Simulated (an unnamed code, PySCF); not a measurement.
Process, species as SMILES: C=C (C2H4) -> [CH]=C + H atom (the C-H bond at the site shown breaks; other sites are not compared here)
Each molecule is optimised on its own at B3LYP-D3(BJ)/def2-TZVP (unnamed code). Markedly spin-contaminated UHF reference, which strains HF, MP2 and, less, CCSD(T): [CH]=C.
Geometry of the first species:
SMILES: C=C
```xyz
6

C     -0.0012    -0.0058     0.6623
C      0.0012     0.0058    -0.6623
H      0.0167     0.9104     1.2401
H     -0.0212    -0.9321     1.2238
H      0.0212     0.9321    -1.2238
H     -0.0167    -0.9104    -1.2401
```
Charge 0, spin multiplicity 1.

Wanted: bond dissociation energy (enthalpy at 298 K, with B3LYP-D3(BJ) rigid-rotor harmonic-oscillator terms from PySCF), in kcal/mol. Correlated levels leave the core frozen unless marked. UHF or UKS for open shells. Spin-orbit coupling is left out. Non-relativistic. CBS(X,Y): correlation extrapolated as X^-3; Hartree-Fock from the larger set.

From measured enthalpies of formation at 298 K: 111.1 kcal/mol (C=C (C2H4) 12.6, ATcT 1.112; [CH]=C 71.6, G2/97 table; H atom 52.1, ATcT 1.112). It holds spin-orbit effects, which the calculations lack, and core correlation, which the frozen-core levels lack. This is an older compilation, not checked against later work.

```json
[
 {"level": "PBE0/6-31G*", "program": "unnamed code", "bond dissociation energy (kcal/mol)": "107.4", "error against measurement": "-3.7"},
 {"level": "PBE0-D3(BJ)/def2-TZVPD", "program": "unnamed code + dftd3", "bond dissociation energy (kcal/mol)": "106.5", "error against measurement": "-4.6"},
 {"level": "PBE0/def2-TZVPD", "program": "unnamed code", "bond dissociation energy (kcal/mol)": "106.3", "error against measurement": "-4.8"},
 {"level": "TPSSh-D4/def2-TZVPD", "program": "PySCF + dftd4", "bond dissociation energy (kcal/mol)": "108.3", "error against measurement": "-2.8"},
 {"level": "HSE06-D3(BJ)/def2-TZVPD", "program": "unnamed code + dftd3", "bond dissociation energy (kcal/mol)": "106.5", "error against measurement": "-4.6"},
 {"level": "CAM-B3LYP/def2-TZVPD", "program": "unnamed code", "bond dissociation energy (kcal/mol)": "108.8", "error against measurement": "-2.3"},
 {"level": "PBE-QIDH/def2-TZVPD", "program": "unnamed code", "bond dissociation energy (kcal/mol)": "107.9", "error against measurement": "-3.2"},
 {"level": "SCS-MP2/cc-pVQZ", "program": "unnamed code", "bond dissociation energy (kcal/mol)": "118.6", "error against measurement": "7.5"},
 {"level": "CCSD/def2-SVPD", "program": "unnamed code", "bond dissociation energy (kcal/mol)": "106.8", "error against measurement": "-4.3"},
 {"level": "CCSD(T)/CBS(cc-pVTZ,cc-pVQZ)", "program": "unnamed code", "bond dissociation energy (kcal/mol)": "110.8", "error against measurement": "-0.3"}
]
```
